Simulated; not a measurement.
Input file:

```yaml
crystal:
  periodic: [false, false, false]
  atoms:
    - {symbol: As, position_ang: [0.000000, 0.000000, 0.000000]}
    - {symbol: H, position_ang: [1.723307, 1.728767, 1.725425]}
    - {symbol: H, position_ang: [-1.730348, -1.720915, 1.726227]}
    - {symbol: H, position_ang: [-1.721313, 1.722892, -1.733273]}
    - {symbol: H, position_ang: [1.728354, -1.730744, -1.718380]}
basis:
  gaussian: {orbitals: 6-31G}
total_charge: 1
magnetization: {spin_polarized: false}
hamiltonian: {pseudopotentials: {relativity: scalar}}
correlation: {method: ccsdt, electrons: outside_noble_gas}
```

```sh
$ dft run in.yaml --threads 1 --pin off --events-out ev --progress --plain --max-ram 2393MiB
```

Log:

```
613 factors; integrals over basis functions are off by at most 4.6e-8 eV
mean field evaluation 1: about -61355.0436 eV, gradient 2.9e1 eV
mean field evaluation 2: about -61355.0423 eV, gradient 2.9e1 eV
mean field evaluation 4: about -61359.3194 eV, gradient 2.1e0 eV
mean field evaluation 8: about -61359.3390 eV, gradient 1.0e-4 eV
mean field evaluation 16: about -61359.3397 eV, gradient 1.5e-1 eV
mean field evaluation 32: about -61353.4174 eV, gradient 3.8e-1 eV
mean field evaluation 64: about -61356.7541 eV, gradient 2.7e-1 eV
mean field evaluation 96: about -61356.7240 eV, gradient 1.1e0 eV
mean field evaluation 128: about -61356.7503 eV, gradient 3.6e-4 eV
mean field evaluation 160: about -61351.9507 eV, gradient 2.3e0 eV
...
cycle  12  -9.44704603 eV  change    7.3e-4 eV  update   1.7e-4
cycle  13  -9.44690588 eV  change    1.4e-4 eV  update   4.2e-5
cycle  14  -9.44703323 eV  change   -1.3e-4 eV  update   2.6e-5
cycle  15  -9.44701502 eV  change    1.8e-5 eV  update   1.9e-5
cycle  16  -9.44700699 eV  change    8.0e-6 eV  update   1.3e-5
cycle  17  -9.44697931 eV  change    2.8e-5 eV  update   6.4e-6
cycle  18  -9.44697615 eV  change    3.2e-6 eV  update   2.4e-6
cycle  19  -9.44697351 eV  change    2.6e-6 eV  update   1.2e-6
cycle  20  -9.44697440 eV  change   -8.9e-7 eV  update   5.6e-7
cycle  21  -9.44697471 eV  change   -3.1e-7 eV  update   2.9e-7
WARN: the results are in doubt because among natural orbitals full CI differs from the method by -0.320 eV
Total energy: -61368.78595121 eV, -2255.2612864499 hartree
Relativity: scalar
In doubt: among natural orbitals full CI differs from the method by -0.320 eV
```

Ran on 1 thread of Arm Neoverse V2, shared host: 3.9 s wall, 0.17 GiB peak host memory.
